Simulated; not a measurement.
Reaction: H2O (SMILES O) → HO (SMILES [OH], doublet) + H (doublet) (the H-O bond breaks)
Each species at its own B3LYP-D3(BJ)/def2-TZVP minimum.

Quantity: bond dissociation energy (enthalpy at 298 K, B3LYP-D3(BJ) rigid-rotor harmonic-oscillator terms), in kcal/mol. UHF or UKS for unpaired electrons; spin-orbit terms are left out. CBS(X,Y): correlation extrapolated as X^-3, Hartree-Fock from the larger set (Q,5: extrapolated as (X+1)exp(-9√X)). A bracket is a step between two methods taken in the basis named. The functionals are non-relativistic, so their misses hold any scalar relativity. Double hybrids freeze cores in their MP2 part. '+ core + X2C': CCSD(T) terms for core correlation (cc-pwCVTZ) and scalar relativity (cc-pVTZ-DK). Full CI freezes restricted core orbitals, also for open shells; the composite that ends in it estimates full CI at the basis-set limit. Where a partner has so few electrons that a lower coupled-cluster level is exact, that level stands in.

CCSD(T)/CBS(cc-pVQZ,cc-pV5Z) + [CCSDT(Q) - CCSD(T)]/cc-pV5Z + [FCI - CCSDT(Q)]/cc-pVDZ + core + X2C gives 118.9 kcal/mol.

### Question
How far off this value is PBE/def2-TZVPD, in which direction, and which of these levels come nearer: B3LYP/def2-TZVPD, PBE0/def2-TZVPD, wB97M-V/def2-TZVPD, B2PLYP/def2-TZVPD, CCSD(T)/CBS(cc-pVQZ,cc-pV5Z) + core + X2C?

### Answer
PBE gives 116.8 kcal/mol, 2.1 kcal/mol below it. Differences of the others: B3LYP/def2-TZVPD -3.8; PBE0/def2-TZVPD -5.1; wB97M-V/def2-TZVPD -2.2; B2PLYP/def2-TZVPD -3.6; CCSD(T)/CBS(cc-pVQZ,cc-pV5Z) + core + X2C 0.1 kcal/mol. Nearer than PBE: CCSD(T)/CBS(cc-pVQZ,cc-pV5Z) + core + X2C.
